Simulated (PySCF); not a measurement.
Structure problem from calculated spectra and properties.

Formula: C9H10N2.

| Item | Value |
| --- | --- |
| Rotational structure | rotational constants A, B, C: 3.513, 0.586, 0.506 GHz [GFN2-xTB] |
| 1H NMR | chemical shifts (computed TMS as zero) by class: 7.82 (2 H), 6.58 (2 H), 3.17 (6 H) ppm [GIAO PBE0/pcSseg-1] |
| NMR, other nuclei | isotropic shieldings of nuclei other than C and H, by class: -43 (1 N), 193 (1 N) ppm [GIAO PBE0/pcSseg-1] |
| 13C NMR | chemical shifts (computed TMS as zero) by class: 153.1 (1 C), 141.2 (2 C), 125.5 (1 C), 113.9 (2 C), 103.0 (1 C), 42.7 (2 C) ppm [GIAO PBE0/pcSseg-1] |
| Dipole | 7.93 D [PBE0/pcSseg-1] |

The electronic properties come from PySCF, for the isolated species, density fitting. Levels stand in brackets. Geometry: GFN2-xTB; no solvent, vibrations or thermal averaging. Each NMR value is the plain mean over a class of atoms that symmetry, rotation or inversion makes alike.

Task: Give a SMILES that accounts for the data.

Result: Numbering: `[CH3:1][N:2]([CH3:3])[c:4]1[cH:5][cH:6][c:7]([C:8]#[N:9])[cH:10][cH:11]1`. Its formula, C9H10N2, gives 6 degrees of unsaturation: 1 ring and 5 π bonds in the structure found (Kekulé form). 9 carbons fall into 6 classes; from least to most shielded: aromatic carbon bearing nitrogen [C4] (153.1 ppm), aromatic CH carbon [C6/C10] (141.2 ppm, 2 C), nitrile carbon [C8] (125.5 ppm), aromatic CH carbon [C5/C11] (113.9 ppm, 2 C), substituted aromatic carbon [C7] (103.0 ppm), N-methyl carbon [C1/C3] (42.7 ppm, 2 C). Hydrogen classes from least to most shielded: 2 H on 2 aromatic CH carbons, C6/C10 (7.82 ppm), 2 H on 2 aromatic CH carbons, C5/C11 (6.58 ppm), 6 H on 2 N-methyl carbons, C1/C3 (3.17 ppm). The other shieldings belong to: -43 ppm, nitrile nitrogen [N9]; 193 ppm, aniline-type nitrogen [N2]. The optimised geometry has point group C2v and is an asymmetric top. Structure: DMABN, `CN(C)c1ccc(C#N)cc1`. Computed isomers that give other values at the same levels: `CCn1ncc2ccccc21` (13C chemical shifts (computed TMS as zero) by class: 143.1 (1 C), 135.9 (1 C), 131.2 (1 C), 130.1 (1 C), 126.5 (1 C), 125.0 (1 C), 112.2 (1 C), 47.0 (1 C), 17.6 (1 C) ppm); `C#Cc1cnncc1C(C)C` (13C chemical shifts (computed TMS as zero) by class: 157.4 (1 C), 153.6 (1 C), 153.4 (1 C), 122.7 (1 C), 98.8 (1 C), 83.6 (1 C), 33.9 (1 C), 25.4 (2 C) ppm); `C#CCn1nc(C=C)cc1C` (13C chemical shifts (computed TMS as zero) by class: 154.5 (1 C), 143.1 (1 C), 138.9 (1 C), 118.3 (1 C), 108.8 (1 C), 83.6 (1 C), 80.9 (1 C), 41.8 (1 C), 13.3 (1 C) ppm). The assignments are read from this structure; whether some other isomer fits the data as well wasn't checked.

Shape of the structure used: `[CH3:1][N:2]([CH3:3])[c:4]1[cH:5][cH:6][c:7]([C:8]#[N:9])[cH:10][cH:11]1`: C1–N2–C4–C5 180°.

Time and hardware: 4 timed runs behind this (PBE0/pcSseg-1 NMR shielding; inputs of 21 atoms) needed 55 s to 2.5 min of wall time each, on one thread (processor not recorded).
